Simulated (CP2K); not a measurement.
# NOF (nitrosyl fluoride): GFN2-xTB

Aim: the vertical ionisation energy of NOF (nitrosyl fluoride) at GFN2-xTB, from 2 runs. 

The results are computed with CP2K 2026.2.

4 further runs of the same task are left out: 2 that didn't finish, 2 set aside as unsound or not needed.

## Step 1: The system as given

NOF has 3 atoms, charge 0, and is taken as a singlet. SMILES: `O=NF`. Geometry: relaxed at PBE0-D4/def2-TZVP.

Bond lengths: O1–N2 1.127 Å, N2–F3 1.483 Å. Angles: O1–N2–F3 110.4°.

## Step 2: The energy at GFN2-xTB

gas.inp

```
&GLOBAL
 PROJECT gas
 RUN_TYPE ENERGY
 PRINT_LEVEL MEDIUM
&END GLOBAL

&FORCE_EVAL
 METHOD QS
 &DFT
  CHARGE 0
  MULTIPLICITY 1
  ! Quickstep
  &QS
   METHOD XTB
   EPS_DEFAULT 1.0E-10
   &XTB
    GFN_TYPE TBLITE
    &TBLITE
     METHOD GFN2
    &END TBLITE
    CHECK_ATOMIC_CHARGES F
   &END XTB
  &END QS
  &POISSON
   PERIODIC NONE
   POISSON_SOLVER ANALYTIC
  &END POISSON
  ! SCF settings
  &SCF
   SCF_GUESS ATOMIC
   EPS_SCF 1.0E-06
   MAX_SCF 150
   ADDED_MOS 4
   &DIAGONALIZATION
    ALGORITHM STANDARD
   &END DIAGONALIZATION
   &MIXING
    METHOD DIRECT_P_MIXING
    ALPHA 0.4
   &END MIXING
   &SMEAR ON
    METHOD FERMI_DIRAC
    ELECTRONIC_TEMPERATURE [K] 300
   &END SMEAR
  &END SCF
  &PRINT
   &MOMENTS
    PERIODIC F
    REFERENCE COM
    MAX_MOMENT 1
   &END MOMENTS
   &MO ON
    ENERGIES T
    OCCUPATION_NUMBERS T
    NDIGITS 6
    &EACH
     QS_SCF 0
    &END EACH
    ADD_LAST NUMERIC
   &END MO
   &HIRSHFELD OFF
   &END HIRSHFELD
  &END PRINT
 &END DFT
 &SUBSYS
  ! vacuum box
  &CELL
   ABC [angstrom] 17.9 16.7 17
   PERIODIC NONE
  &END CELL
  &COORD
   O      0.868350     0.242970     0.504740
   N      0.148930    -0.482540     0.029910
   F     -1.017290     0.239580    -0.534650
  &END COORD
  &TOPOLOGY
   &CENTER_COORDINATES
   &END CENTER_COORDINATES
  &END TOPOLOGY
 &END SUBSYS
&END FORCE_EVAL
```

Command:

```
$ OMP_NUM_THREADS=1 cp2k.psmp -i gas.inp > gas.out 2>&1
```

The log of the run:

```text
CP2K| version string:                                       CP2K version 2026.2
[...]
 GLOBAL| Method name                                                        CP2K
[...]
 GLOBAL| Run type                                                         ENERGY
[...]
                             - Atoms:                                          3
[...]
                             - Spherical basis functions:                     12
[...]
 Number of electrons:                                                         18
[...]
  *** SCF run converged in    12 steps ***
[...]
  Fermi energy:                                                -0.41289917454028
[...]
 TB_DIPOLE| Moment [Debye]          0.99078606      -1.06817165       0.43048999
 TB_DIPOLE| Derivative [a.u.]       0.00000000       0.00000000       0.00000000
[...]
 ENERGY| Total FORCE_EVAL ( QS ) energy [hartree]            -11.579464761165877
[...]
```

It took 0.2 s on 1 thread of Arm Neoverse V2, shared host.

## Step 3: The doublet cation at the same level

molecule.inp

```
&GLOBAL
  PROJECT_NAME molecule
  RUN_TYPE ENERGY
  PRINT_LEVEL MEDIUM
&END GLOBAL

&FORCE_EVAL
  METHOD QS
  &DFT
    CHARGE 1
    MULTIPLICITY 2
    UKS T
    &QS
      METHOD XTB
      EPS_DEFAULT 1.0E-10
      &XTB
        GFN_TYPE TBLITE
        &TBLITE
          METHOD GFN2
        &END TBLITE
        CHECK_ATOMIC_CHARGES F
      &END XTB
    &END QS
    ! no periodic images
    &POISSON
      PERIODIC NONE
      POISSON_SOLVER ANALYTIC
    &END POISSON
    &SCF
      SCF_GUESS ATOMIC
      EPS_SCF 1.0E-06
      MAX_SCF 150
      ADDED_MOS 4
      &DIAGONALIZATION
        ALGORITHM STANDARD
      &END DIAGONALIZATION
      &MIXING
        METHOD DIRECT_P_MIXING
        ALPHA 0.4
      &END MIXING
      &SMEAR ON
        METHOD FERMI_DIRAC
        ELECTRONIC_TEMPERATURE [K] 300
        FIXED_MAGNETIC_MOMENT 1.0
      &END SMEAR
    &END SCF
    ! extra output
    &PRINT
      &MOMENTS
        PERIODIC F
        REFERENCE COM
        MAX_MOMENT 1
      &END MOMENTS
      &MO ON
        ENERGIES T
        OCCUPATION_NUMBERS T
        NDIGITS 6
        &EACH
          QS_SCF 0
        &END EACH
        ADD_LAST NUMERIC
      &END MO
      &HIRSHFELD OFF
      &END HIRSHFELD
    &END PRINT
  &END DFT
  &SUBSYS
    ! box in angstrom
    &CELL
      ABC [angstrom] 17.9 16.7 17
      PERIODIC NONE
    &END CELL
    &COORD
      O      0.868350     0.242970     0.504740
      N      0.148930    -0.482540     0.029910
      F     -1.017290     0.239580    -0.534650
    &END COORD
    &TOPOLOGY
      &CENTER_COORDINATES
      &END CENTER_COORDINATES
    &END TOPOLOGY
  &END SUBSYS
&END FORCE_EVAL
```

Command:

```
$ OMP_NUM_THREADS=1 cp2k.psmp -i molecule.inp > molecule.out 2>&1
```

The log of the run:

```text
CP2K| version string:                                       CP2K version 2026.2
[...]
 GLOBAL| Method name                                                        CP2K
[...]
 GLOBAL| Run type                                                         ENERGY
[...]
                             - Atoms:                                          3
[...]
                             - Spherical basis functions:                     12
[...]
 Number of electrons:                                                          9
[...]
  *** SCF run converged in    18 steps ***
[...]
  Fermi energy:                                                -0.81036613775618
[...]
 TB_DIPOLE| Moment [Debye]          1.48460788      -1.28039916       0.67965687
 TB_DIPOLE| Derivative [a.u.]       0.00000000       0.00000000       0.00000000
[...]
 ENERGY| Total FORCE_EVAL ( QS ) energy [hartree]            -10.932057331122703
[...]
```

It took 0.22 s on 1 thread of Arm Neoverse V2, shared host.

## Step 4: What came out

Level: GFN2-xTB.

| quantity | value |
| --- | --- |
| singlet NOF: total energy | -11.57946 Eh |
| singlet NOF: dipole moment (from atomic charges alone) | 1.52 D |
| singlet NOF: HOMO energy | -12.83 eV |
| singlet NOF: LUMO energy | -10.34 eV |
| singlet NOF: HOMO–LUMO gap | 2.49 eV |
| singlet NOF: dispersion energy | -1.49 kJ/mol |
| doublet cation: total energy | -10.93206 Eh |
| doublet cation: HOMO energy (highest over α and β) | -22.92 eV |
| doublet cation: LUMO energy (lowest over α and β) | -22.40 eV |
| doublet cation: dispersion energy | -1.12 kJ/mol |
| vertical ionisation energy (to the doublet cation) | 17.617 eV |

The vertical ionisation energy comes to 17.62 eV (1700 kJ/mol). xTB total energies overstate such differences by several eV unless an empirical shift is taken off; none is applied here. The dipole (singlet NOF) comes from point charges on the atoms alone, without atomic dipoles, so it is partial.
